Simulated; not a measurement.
**Molecular dynamics of AlH5OSi**

The input (input.yaml):

```yaml
crystal:
  periodic: [false, false, false]
  atoms:
    - { symbol: Al, position_ang: [-0.221445, 0.376017, 0.390469] }
    - { symbol: H, position_ang: [1.05146, -0.150279, 1.438226] }
    - { symbol: O, position_ang: [1.416176, -0.58971, 0.292332] }
    - { symbol: Si, position_ang: [2.775792, -1.512073, -0.158028] }
    - { symbol: H, position_ang: [2.341391, -2.873083, -0.573363] }
    - { symbol: H, position_ang: [3.481144, -0.840835, -1.283091] }
    - { symbol: H, position_ang: [3.667467, -1.60017, 1.028182] }
    - { symbol: H, position_ang: [-0.925285, 0.488632, -1.059725] }
basis:
  gaussian: { orbitals: def2-SVPD }
hamiltonian:
  xc: b3lyp
  dispersion: d4
md:
  timestep: 0.5
  n_steps: 200
  ensemble: nve
  temperature: 100.0
  initial_velocities: maxwell_boltzmann
  seed: 3288
```

Command:

```bash
$ dft run input.yaml --threads 4 --pin off --max-ram 5120MiB --backend cpu --events-out ev --progress --plain --runs-dir out
```

It starts at the highest image of a converged band. Of that band: Neighbouring images differ by up to 2.0 eV, so the band resolves the path poorly. A vibrational analysis at the climbing image gives 2 clearly imaginary modes (1524i, 47i cm⁻¹): a point of higher order. A lower path may pass nearby, or the ends, which weren't checked, may share the extra mode.

Output, in part (step lines, the closing report, with atoms numbered from 0):

```
md step     0: t =     0.00 fs  T =   100.0 K  F+E_penalty+E_count = -16597.30802501 eV  E_kin = 0.077556 eV  conserved = -16597.23046901 eV  (28 SCF iters)
md step     1: t =     0.50 fs  T =    98.9 K  F+E_penalty+E_count = -16597.30717618 eV  E_kin = 0.076709 eV  conserved = -16597.23046703 eV  (32 SCF iters)
md step     2: t =     1.00 fs  T =    95.5 K  F+E_penalty+E_count = -16597.30455364 eV  E_kin = 0.074100 eV  conserved = -16597.23045400 eV  (32 SCF iters)
md step     3: t =     1.50 fs  T =    90.2 K  F+E_penalty+E_count = -16597.30037606 eV  E_kin = 0.069945 eV  conserved = -16597.23043069 eV  (32 SCF iters)
md step     4: t =     2.00 fs  T =    83.3 K  F+E_penalty+E_count = -16597.29502275 eV  E_kin = 0.064623 eV  conserved = -16597.23039937 eV  (32 SCF iters)
md step     5: t =     2.50 fs  T =    75.6 K  F+E_penalty+E_count = -16597.28899615 eV  E_kin = 0.058632 eV  conserved = -16597.23036388 eV  (32 SCF iters)
md step     6: t =     3.00 fs  T =    67.7 K  F+E_penalty+E_count = -16597.28286122 eV  E_kin = 0.052532 eV  conserved = -16597.23032910 eV  (32 SCF iters)
md step     7: t =     3.50 fs  T =    60.4 K  F+E_penalty+E_count = -16597.27716971 eV  E_kin = 0.046870 eV  conserved = -16597.23029995 eV  (32 SCF iters)
[... lines left out ...]
Total energy: -16597.73928355 eV, -609.9556683189 hartree
Atom 0 at    -0.734770     0.686807     0.168559 Å, force     0.159527    -0.080834    -0.197274 eV/Å
Atom 1 at     2.065274    -1.672965     1.673047 Å, force    -0.352278     0.311510     0.718573 eV/Å
Atom 2 at     2.075868    -0.939365     1.047556 Å, force     0.291804    -0.792649     0.293481 eV/Å
Atom 3 at     2.846853    -1.564561    -0.320603 Å, force    -0.330735     0.636030    -1.094289 eV/Å
Atom 4 at     2.327518    -2.940732    -0.636584 Å, force     0.110777     0.201338     0.126244 eV/Å
Atom 5 at     2.372331    -0.535232    -1.278938 Å, force     0.230092    -0.234179    -0.391790 eV/Å
Atom 6 at     4.338637    -1.592910    -0.296184 Å, force    -0.049648    -0.053816     0.265552 eV/Å
Atom 7 at    -0.197765     0.459226    -1.428422 Å, force    -0.059538     0.012600     0.279503 eV/Å
Dipole moment:     0.214037    -0.364647     0.130700 e Å
```

The steps, from the saved trajectory:

```
time (fs)  T (K)  potential energy less start (eV)  conserved less start (meV/atom)
        0    100                             0.000                             0.00
        3     68                             0.025                             0.02
        6     45                             0.043                             0.02
        9     45                             0.043                             0.01
       12     36                             0.050                             0.03
       15    100                             0.001                             0.04
       18    342                            -0.188                             0.02
       21    510                            -0.318                             0.00
       24    679                            -0.452                            -0.32
       27    423                            -0.250                             0.12
       30    548                            -0.350                            -0.28
       33    796                            -0.544                            -0.51
       36    702                            -0.466                             0.12
       39    950                            -0.663                            -0.43
       42    867                            -0.598                            -0.43
       45    596                            -0.383                             0.17
       48    839                            -0.576                            -0.41
       51   1013                            -0.713                            -0.55
       54    807                            -0.547                             0.15
       57    977                            -0.683                            -0.42
       60    903                            -0.627                            -0.45
       63    667                            -0.439                             0.17
       66    888                            -0.614                            -0.32
       69   1045                            -0.737                            -0.52
       72    775                            -0.522                             0.14
       75    759                            -0.512                            -0.16
       78    754                            -0.511                            -0.41
       81    549                            -0.348                             0.07
       84    515                            -0.320                             0.30
       87    698                            -0.466                            -0.21
       90    707                            -0.471                            -0.08
       93    647                            -0.422                             0.35
       96    653                            -0.430                            -0.08
       99    592                            -0.383                            -0.14
```

All steps were run. The conserved energy stayed within 0.56 meV per atom of its start (net change -0.49 meV per atom), so the integration is sound. The kinetic energy rose, since the run started high on the potential surface and went downhill. It ends in pieces (AlH + H4OSi), so much of that is their flight and rotation, not heat. A run of 0.1 ps of so small a system gives no equilibrium averages. The orbitals stay closed-shell, which can raise the energy where a bond breaks towards radicals; this wasn't checked here.

Between its relaxed ends the band would form H2–O3 and break Al1–H2. These pairs go: H2–O3 1.28 → 0.96 Å, Al1–H2 1.73 → 3.96 Å. In the last frame they stand as after the step (other bonds may differ from the relaxed reactants and products). Also parted: Al1–O3 1.90 → 3.36 Å. It ends as AlH + H4OSi. Pairs count as bonded within 1.25 times the sum of covalent radii (0.12 Å more for H–H).

Last frame:

```xyz
8
Properties=species:S:1:pos:R:3
Al -0.735 0.687 0.169
H 2.065 -1.673 1.673
O 2.076 -0.939 1.048
Si 2.847 -1.565 -0.321
H 2.328 -2.941 -0.637
H 2.372 -0.535 -1.279
H 4.339 -1.593 -0.296
H -0.198 0.459 -1.428
```

Run time: 2 min on 4 threads of Intel(R) Xeon(R) 6975P-C (Granite Rapids), with other jobs on the host, peak memory 0.23 GiB.
